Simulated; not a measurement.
Input file for the program: R-CCSD(T)/aug-cc-pVDZ on C2H4 (SMILES C=C) with ghost functions, monomers drawn apart or pushed together.

Input:
```yaml
crystal:
  periodic: [false, false, false]
  atoms:
    - {symbol: C, position_ang: [-0.38780770, -0.56419932, -0.41899659]}
    - {symbol: C, position_ang: [0.34346237, 0.54122439, -0.43295338]}
    - {symbol: H, position_ang: [0.06642078, -1.54771501, -0.42256377]}
    - {symbol: H, position_ang: [-1.47053193, -0.53076805, -0.40563144]}
    - {symbol: H, position_ang: [-0.11074857, 1.52474235, -0.43176067]}
    - {symbol: H, position_ang: [1.42618238, 0.50773441, -0.44873624]}
basis:
  gaussian:
    orbitals: aug-cc-pVDZ
    ghost_atoms:
      - {symbol: C, position_ang: [0.03091599, 0.01530675, 3.75939821]}
      - {symbol: C, position_ang: [0.04623384, 0.02357274, 4.95677317]}
      - {symbol: H, position_ang: [0.01834871, 0.00663688, 2.69414099]}
      - {symbol: H, position_ang: [0.05882031, 0.03227417, 6.01921814]}
magnetization: {spin_polarized: false}
correlation: {method: ccsd_t, electrons: outside_noble_gas}
scf: {lower_state_search: off}
```

Give the final energy of this run.

-78.3691 hartree (reference determinant -78.0439, T1 diagnostic 0.010).

How many basis functions does it have, and what does it roughly cost on one machine?

146 functions; around 14 core-seconds (rough).
